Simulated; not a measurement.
Compare A (`NC#CN`) with its isomer B (`C=NC=N`).

Computed with an electronic-structure code on PBE0-D4/def2-TZVP structures; ΔE is electronic, products minus reactants. CBS: MP2 limit from def2 TZ/QZ plus the TZ coupled-cluster correction, frozen cores. Functionals use def2-TZVPP. B3LYP here is the variant with VWN-RPA as its local correlation; programs differ in this. One conformer a species, not always the lowest.

A:

```xyz
8

N    -1.3631    1.3326   -0.4016
C    -0.4002    0.4407   -0.1200
C     0.4690   -0.3385    0.1854
N     1.4787   -1.1596    0.5144
H    -1.1102    2.0895   -1.0175
H    -2.2816    0.9631   -0.5899
H     1.5989   -1.3550    1.4960
H     1.6085   -1.9728   -0.0667
```

B:

```xyz
8

C     0.164    0.132    1.397
N     0.610   -0.120    0.241
C    -0.315   -0.023   -0.815
N    -0.029   -0.241   -2.022
H    -0.881    0.412    1.588
H     0.833    0.073    2.253
H    -1.342    0.261   -0.549
H     0.959   -0.492   -2.092
```

(1) Which isomer does CCSD(T)/CBS put lower? Give the gap. (Best estimate.)

(2) Give E(B) − E(A) in kJ/mol with HF/def2-TZVPP, ωB97M-V, CCSD/def2-TZVPP, PBE-D4, CCSD(T)/def2-SVP, BLYP-D4, B3LYP. (Estimate.)

(3) Does the order hold for the free energy at 298.15 K (harmonic terms from PBE0-D4)? (Estimate.)

Largest T1 diagnostic: 0.014.

## Answers

(1) The program gave: B, by 88.0 kJ/mol.

(2) Computed: HF/def2-TZVPP -91.4, ωB97M-V -80.1, CCSD/def2-TZVPP -92.6, PBE-D4 -77.7, CCSD(T)/def2-SVP -112.2, BLYP-D4 -90.1, B3LYP -80.3. None reverses the order clearly.

(3) The program gave: Yes: G(B) − G(A) = -89.7 kJ/mol, for one conformer each.

From r2SCAN to r2SCAN0 (25 % exact exchange), in def2-TZVPP and without D4, E(B) − E(A) moves by +7.5 kJ/mol. At CCSD(T), def2-SVP lies −24.2 kJ/mol from the extrapolated value and def2-TZVPP −9.9 kJ/mol.

Wall times of runs on species here (8 atoms): BLYP-D4/def2-TZVPP single point (2 runs), 1.3 to 1.9 s each; CCSD(T)/def2-SVP single point (2 runs), 1.8 to 2.7 s each; PBE0-D4/def2-TZVPP single point (2 runs), 2 to 2.5 s each; wB97M-V/def2-TZVPP single point (2 runs), 6.5 s each; PBE0-D4/def2-TZVP relaxation (2 runs), 16 to 19 s each; PBE0-D4/def2-TZVP vibrational analysis (2 runs), 62 to 77 s each. They ran on 2 threads of Arm Neoverse V2 (where recorded). Some hosts were shared, and the program was a development build.
